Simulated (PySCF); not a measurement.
Molecule: methyl propanoate (SMILES CCC(=O)OC).

Geometry:
```csv
atom,x (Å),y (Å),z (Å)
C1,-2.221,0.214,-0.674
C2,-1.087,-0.499,0.034
C3,0.256,0.129,-0.224
O4,0.467,1.056,-0.963
O5,1.220,-0.482,0.477
C6,2.531,0.024,0.300
H7,-2.050,0.242,-1.759
H8,-2.308,1.256,-0.334
H9,-3.179,-0.292,-0.487
H10,-1.013,-1.556,-0.277
H11,-1.233,-0.535,1.126
H12,3.170,-0.513,1.011
H13,2.565,1.106,0.494
H14,2.883,-0.151,-0.729
```

Geometry PBE0-D3(BJ)/def2-SVP throughout; GIAO in PySCF, gas phase, one conformer, non-relativistic; equivalent atoms averaged; functional PBE0.

For orientation, cc-pVDZ gives these shifts δ (against TMS, H2O at the same level): C3 169.0, C6 48.8, C2 28.1, C1 10.5, O4 413.8, O5 171.3, H12/H13/H14 3.44, H10/H11 2.04, H7/H8/H9 0.92 ppm.

A run gave: C3 189.7, C6 54.5, C2 30.6, C1 10.9, O4 486.7, O5 180.4, H12/H13/H14 4.00, H10/H11 2.45, H7/H8/H9 1.25 ppm (shifts δ (against TMS, H2O at the same level)).

Which basis set was used in that run?
A. aug-cc-pVDZ
B. pcSseg-1
C. pcSseg-0
D. STO-3G
E. 6-31G*

Answers

C. O4 tells them apart best: pcSseg-0 gives 486.7, pcSseg-1 gives 439.9, STO-3G gives 408.2, aug-cc-pVDZ gives 394.1, 6-31G* gives 386.0 ppm.

Wall-clock times with 14 atoms in the input: PBE0/STO-3G NMR shielding, 3.1 s; PBE0/6-31G* NMR shielding, 8.4 s; PBE0/pcSseg-1 NMR shielding, 9.2 s; PBE0/pcSseg-0 NMR shielding, 14 s; PBE0/cc-pVDZ NMR shielding, 22 s; PBE0/aug-cc-pVDZ NMR shielding, 54 s. They ran on one thread (processor not recorded). Each time covers all that its run computed.
